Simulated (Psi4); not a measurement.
# UPBE/def2-QZVPP (sweep point 12) run of CH3 (methyl radical)

What is the vertical ionisation energy of CH3 (methyl radical) at UPBE/def2-QZVPP (sweep point 12)? 

The calculation is run with Psi4 1.11.

### 1 The molecule

CH3: 4 atoms, total charge 0, spin state doublet. SMILES: `[CH3]`. The shape is that of a PBE0-D4/def2-TZVP optimisation.

Bond lengths: C1–H2 1.080 Å, C1–H3 1.080 Å, C1–H4 1.080 Å. Angles: H2–C1–H3 120.0°, H2–C1–H4 120.0°, H3–C1–H4 120.0°.

### 2 A single-point energy at UPBE/def2-QZVPP (sweep point 12)

input.dat reads:

```
memory 1600 mb

molecule system {
  0 2
  C      0.000000     0.000000     0.000000
  H      0.091200     0.901900     0.587200
  H     -0.883200    -0.167600    -0.598700
  H      0.792000    -0.734300     0.011400
  symmetry c1
}

set basis def2-QZVPP
set reference uks
set puream true
set scf_type pk
set dft_radial_points 99
set dft_spherical_points 590
set maxiter 150

energy('pbe')
print_variables()
```

The run is started by

```sh
$ psi4 input.dat output.dat -n 1
```

output.dat:

```text
[...]
  Running in c1 symmetry.
[...]
  Nuclear repulsion =    9.667585378401819
[...]
  Multiplicity = 2
[...]
  Nalpha       = 5
  Nbeta        = 4
[...]
    Number of basis functions: 147
[...]
   @UKS iter   1:   -39.58243719487371   -2.74818e-01   4.34683e-03 DIIS/ADIIS
[...]
   @UKS iter   6:   -39.79214423068214   -2.77482e-07   7.51228e-07 DIIS
[...]
   @S^2 Observed:                7.537410398E-01
[...]
    Orbital Energies [Eh]
    ---------------------
    Alpha Occupied:
       1A     -9.899964     2A     -0.620937     3A     -0.376614
       4A     -0.376604     5A     -0.199037
    Alpha Virtual:
       6A      0.013314     7A      0.079691     8A      0.079693
       9A      0.114911    10A      0.114914    11A      0.119918
      12A      0.200771    13A      0.316143    14A      0.316153
      15A      0.320485    16A      0.379544    17A      0.379547
      18A      0.580123    19A      0.580132    20A      0.582414
      21A      0.599614    22A      0.678698    23A      0.726364
      24A      0.726367    25A      0.739986    26A      0.743968
[...]
  @UKS Final Energy:   -39.79214423068214
   => Energetics <=
    Nuclear Repulsion Energy =              9.6675853784018191
    One-Electron Energy =                 -71.6412970553861328
    Two-Electron Energy =                  28.6036692605952680
    DFT Exchange-Correlation Energy =      -6.4221018142930948
    Empirical Dispersion Energy =           0.0000000000000000
    VV10 Nonlocal Energy =                  0.0000000000000000
    Total Energy =                        -39.7921442306821405
[...]
 Multipole Moments:
 ------------------------------------------------------------------------------------
     Multipole            Electronic (a.u.)      Nuclear  (a.u.)        Total (a.u.)
 ------------------------------------------------------------------------------------
 L = 1.  Multiply by 2.5417464519 to convert [e a0] to [Debye]
 Dipole X            :          0.0000054            0.0000000            0.0000054
 Dipole Y            :          0.0000100            0.0000000            0.0000100
 Dipole Z            :          0.0000538           -0.0000749           -0.0000211
 Magnitude           :                                                    0.0000240
[...]
```

It took 19 s on 1 thread of Intel Xeon Platinum 8488C (Sapphire Rapids), shared host; peak memory 1.2 GiB.

### 3 The singlet cation

ch3.in reads:

```
memory 1.6 GB

molecule {
  1 1
  C      0.000000     0.000000     0.000000
  H      0.091200     0.901900     0.587200
  H     -0.883200    -0.167600    -0.598700
  H      0.792000    -0.734300     0.011400
  symmetry c1
}

set {
  basis def2-QZVPP
  puream true
  scf_type pk
  dft_radial_points 99
  dft_spherical_points 590
}

energy_value, wavefunction = energy("pbe", return_wfn=True)
```

The run is started by

```sh
$ psi4 -i ch3.in -o ch3.out -n 1
```

ch3.out:

```text
[...]
  Running in c1 symmetry.
[...]
  Nuclear repulsion =    9.667585378401819
[...]
  Multiplicity = 1
[...]
  Nalpha       = 4
  Nbeta        = 4
[...]
    Number of basis functions: 147
[...]
   @RKS iter   1:   -39.38917672143555   -8.15576e-02   1.84446e-03 DIIS/ADIIS
[...]
   @RKS iter   5:   -39.42390840696333   -2.80100e-07   3.84486e-07 DIIS
[...]
    Orbital Energies [Eh]
    ---------------------
    Doubly Occupied:
       1A    -10.348750     2A     -0.986455     3A     -0.738602
       4A     -0.738591
[...]
  @RKS Final Energy:   -39.42390840696333
   => Energetics <=
    Nuclear Repulsion Energy =              9.6675853784018191
    One-Electron Energy =                 -68.1741160736945915
    Two-Electron Energy =                  25.1947007317552618
    DFT Exchange-Correlation Energy =      -6.1120784434258155
    Empirical Dispersion Energy =           0.0000000000000000
    VV10 Nonlocal Energy =                  0.0000000000000000
    Total Energy =                        -39.4239084069633279
[...]
 Multipole Moments:
 ------------------------------------------------------------------------------------
     Multipole            Electronic (a.u.)      Nuclear  (a.u.)        Total (a.u.)
 ------------------------------------------------------------------------------------
 L = 1.  Multiply by 2.5417464519 to convert [e a0] to [Debye]
 Dipole X            :         -0.0000040            0.0000000           -0.0000040
 Dipole Y            :         -0.0000074            0.0000000           -0.0000074
 Dipole Z            :          0.0000618           -0.0000749           -0.0000131
 Magnitude           :                                                    0.0000155
[...]
```

Run time: 14 s. Hardware: 1 thread of Intel Xeon Platinum 8488C (Sapphire Rapids), shared host; peak memory 1.2 GiB.

### 4 Outcome

Level: UPBE/def2-QZVPP (sweep point 12).

| quantity | value |
| --- | --- |
| doublet CH3: total energy | -39.79214 Eh |
| doublet CH3: dipole moment | 0.00 D |
| doublet CH3: HOMO energy (highest over α and β) | -5.42 eV |
| doublet CH3: LUMO energy (lowest over α and β) | -2.92 eV |
| doublet CH3: ⟨S²⟩ | 0.754 |
| singlet cation: total energy | -39.42391 Eh |
| singlet cation: HOMO energy | -20.10 eV |
| singlet cation: LUMO energy | -14.53 eV |
| singlet cation: HOMO–LUMO gap | 5.57 eV |
| vertical ionisation energy (to the singlet cation) | 10.020 eV |

**Reading.** The vertical ionisation energy comes to 10.02 eV (231 kcal/mol). 
